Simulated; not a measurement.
The input, for the program:

```yaml
crystal:
  periodic: [false, false, false]
  atoms:
    - {symbol: B, position_ang: [0.000000, 0.000000, 1.135381]}
    - {symbol: O, position_ang: [0.000000, 0.000000, -0.136690]}
    - {symbol: H, position_ang: [0.000000, 0.000000, -0.998690]}
basis:
  gaussian: {orbitals: def2-SVP, fitting: {mean_field: def2-universal-jkfit}}
correlation: {method: fic_mrcisd_q, electrons: valence, active_space: {window: {electrons: 16, orbitals: 14}}}
```

```sh
$ dft run in.yaml --threads 1 --pin off --events-out ev --progress --plain --max-ram 2393MiB
```

How does this run end?

Stopped by an error. The input was made wrong on purpose (impossible active window), so the run isn't a sound calculation of what was asked.
```
170 factors; integrals over basis functions are off by at most 1.4e-1 eV
mean field evaluation 1: about -2719.8778 eV, gradient 2.8e1 eV
mean field evaluation 2: about -2720.8881 eV, gradient 1.7e1 eV
mean field evaluation 4: about -2721.3795 eV, gradient 3.2e-1 eV
mean field evaluation 8: about -2721.3802 eV, gradient 1.2e-6 eV
mean field -2721.38021082 eV, -100.0088781298 hartree, gradient 1.2e-6 eV, S^2 0.000000; 0 other end points of the search recorded, 0 dependent functions left out
reference -2721.38021082 eV, -100.0088781298 hartree; 7, 7 occupied and 26, 26 virtual orbitals, 170 factors
Error: 16 electrons in 14 orbitals form no window around the highest filled level of the reference
```

Timing: the run behind this (3 atoms in its input) lasted 0.06 s of wall time on one thread of Intel Xeon Platinum 8488C. The host was shared, so the time is rough. The program was a development build.
